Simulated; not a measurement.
The input, for the program:

```yaml
crystal:
  periodic: [false, false, false]
  atoms:
    - {symbol: P, position_ang: [0.000000, -0.043133, 0.000000]}
    - {symbol: H, position_ang: [0.000000, 0.662737, -1.227545]}
    - {symbol: H, position_ang: [0.000000, 0.662737, 1.227545]}
basis:
  gaussian: {orbitals: cc-pVDZ}
total_charge: 1
magnetization: {spin_polarized: false, initial_magnetization: 2}
correlation: {active_space: {ras: {orbitals: [2, 2, 19], electrons: 6, max_holes: 2, max_particles: 2}, fixed_orbitals: true}}
```

```sh
$ dft run in.yaml --threads 1 --pin off --events-out ev --progress --plain --max-ram 2393MiB
```

Q: Roughly how long does this take on 1 thread of Arm Neoverse V1, shared host, and how much host memory?

A: 0.54 s wall and 0.14 GiB.

```
282 factors; integrals over basis functions are off by at most 1.3e-3 eV
mean field evaluation 1: about -9292.9140 eV, gradient 7.4e0 eV
mean field evaluation 2: about -9292.9153 eV, gradient 7.4e0 eV
mean field evaluation 4: about -9293.3973 eV, gradient 5.0e-1 eV
mean field evaluation 8: about -9293.4011 eV, gradient 3.1e-4 eV
mean field -9293.40106992 eV, -341.5261900260 hartree, gradient 1.4e-6 eV, S^2 2.000000; 0 other end points of the search recorded, 0 dependent functions left out
reference -9293.40106992 eV, -341.5261900260 hartree; 9, 7 occupied and 19, 21 virtual orbitals, 282 factors
state -9296.21656632 eV, -341.6296576104 hartree
Total energy: -9296.21656632 eV, -341.6296576104 hartree
```

Natural occupations: 1.9637 1.9532 0.9941 0.9908 0.0271 0.0199 0.0089 0.0081 0.0076 0.0065 0.0062 0.0030 0.0026 0.0022 0.0020 0.0011 0.0009 0.0007 0.0006 0.0004 0.0004 0.0001 0.0001.
